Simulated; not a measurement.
Zinc-blende AlAs was calculated with r²SCAN (plane waves, PAW).

The same calculation (at the measured cell, 22.677 Å³/atom) with different numerical settings:

```json
[
 {"run": "1", "k mesh": "4×4×4", "high-frequency dielectric constant": "7.156", "dielectric constant ε0 (ions relaxed)": "9.110", "zone-centre TO phonon frequency (cm⁻¹)": "362.3", "rough time": "20 core-s"},
 {"run": "2", "k mesh": "6×6×6", "high-frequency dielectric constant": "7.835", "dielectric constant ε0 (ions relaxed)": "9.796", "zone-centre TO phonon frequency (cm⁻¹)": "361.5", "rough time": "40 core-s"},
 {"run": "3", "k mesh": "8×8×8", "high-frequency dielectric constant": "8.066", "dielectric constant ε0 (ions relaxed)": "10.028", "zone-centre TO phonon frequency (cm⁻¹)": "361.4", "rough time": "70 core-s"},
 {"run": "4", "k mesh": "12×12×12", "high-frequency dielectric constant": "8.164", "dielectric constant ε0 (ions relaxed)": "10.126", "zone-centre TO phonon frequency (cm⁻¹)": "361.4", "rough time": "3 core-min"},
 {"run": "5", "k mesh": "16×16×16", "high-frequency dielectric constant": "8.174", "dielectric constant ε0 (ions relaxed)": "10.136", "zone-centre TO phonon frequency (cm⁻¹)": "361.4", "rough time": "7 core-min"},
 {"run": "6", "k mesh": "20×20×20", "high-frequency dielectric constant": "8.175", "dielectric constant ε0 (ions relaxed)": "10.137", "zone-centre TO phonon frequency (cm⁻¹)": "361.4", "rough time": "10 core-min"}
]
```

In the column static dielectric constant the first row differs from the last by -1.027 and the next to last by -0.001.

The last row is no converged limit: other settings stay fixed.
